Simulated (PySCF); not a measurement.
**Magnetic susceptibility: SMILES [H]/P=C(/C)CC, C4H9P**

Geometry (Å), atoms numbered from 1 in this order:
```xyz
14

C    -1.1987   -1.1007   -0.3367
C    -0.8178    0.1695    0.4279
C     0.5041    0.6991   -0.0448
C     0.4504    1.6753   -1.1757
P     1.9934    0.2201    0.5724
H    -2.1606   -1.4745    0.0062
H    -0.4477   -1.8728   -0.1802
H    -1.2651   -0.9005   -1.4036
H    -1.5912    0.9266    0.2760
H    -0.7739   -0.0641    1.4946
H    -0.0914    2.5743   -0.8757
H    -0.0794    1.2436   -2.0263
H     1.4499    1.9622   -1.4970
H     1.4859   -0.6537    1.5461
```

The calculation used PySCF 2.14.0, GIAO B3LYP/pcSseg-1 magnetisability, rotational g tensor and spin-rotation constants, non-relativistic, gas phase. Geometry: GFN2-xTB, dihedral held. The dihedral C1–C2–C3–C4 is held at 90°.

Problem. How diamagnetic is it, and how anisotropic?

Solution. Isotropic -967 × 10⁻³⁰ J/T², or -58.2 × 10⁻⁶ cm³/mol; principal values -1095, -921, -884 × 10⁻³⁰ J/T², anisotropy 195 × 10⁻³⁰ J/T² (root of half the summed squared differences of the principal values). The susceptibility is in cgs units.

Problem. Split it along the inertial axes a, b, c into diamagnetic and paramagnetic parts about the centre of mass, with the quadrupole moment.

Solution. 
| axis | χ (10⁻⁶ cm³/mol) | diamagnetic (10⁻⁶ cm³/mol) | paramagnetic (10⁻⁶ cm³/mol) | summed x² of all electrons (Å²) | quadrupole Θ (D Å) |
| --- | --- | --- | --- | --- | --- |
| a | -56.1 | -338.0 | 281.8 | 99.7 | -3.06 |
| b | -54.6 | -511.4 | 456.8 | 58.8 | +3.71 |
| c | -63.9 | -672.7 | 608.8 | 20.8 | -0.65 |

Anisotropies 2χaa − χbb − χcc = +6.2 and 2χbb − χaa − χcc = +10.8 × 10⁻⁶ cm³/mol. Θ is traceless in Buckingham's convention.

Problem. And the rotational g tensor?

Solution. 
| axis | rotational constant (GHz) | g | nuclear part | electronic part |
| --- | --- | --- | --- | --- |
| a | 5.2320 | -0.0362 | 0.6566 | -0.6928 |
| b | 2.8540 | -0.0271 | 0.5854 | -0.6125 |
| c | 2.1055 | -0.0083 | 0.5939 | -0.6022 |

Asymmetric top; isotopes 12C, 1H, 31P; no vibrational averaging.

Time and hardware: the PySCF run behind this (14 atoms in its input) took 14 s of wall time on one thread of Arm Neoverse V1, with a peak memory of 0.71 GiB. The host was shared with other jobs, which can slow a run.
